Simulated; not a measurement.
System: chalcopyrite ZnSnAs2. Method: PBE (PAW).

Settings: plane-wave cutoff 520 eV, scalar-relativistic PAW data made under PBE.

Computed at the level's own relaxed cell.

Problem. What does this level give for the equilibrium volume per atom, equilibrium lattice constant a and lattice parameter c?

Solution. 
- equilibrium volume per atom = 26.27 Å³/atom
- equilibrium lattice constant a = 5.937 Å
- lattice parameter c = 11.926 Å

Note: the bulk modulus comes from volumes at which shape and atoms were relaxed.

Spin–orbit coupling is not included.

The computed numbers hold no vibrational or temperature effects.

The result took about 40 core-minutes (a rough figure).
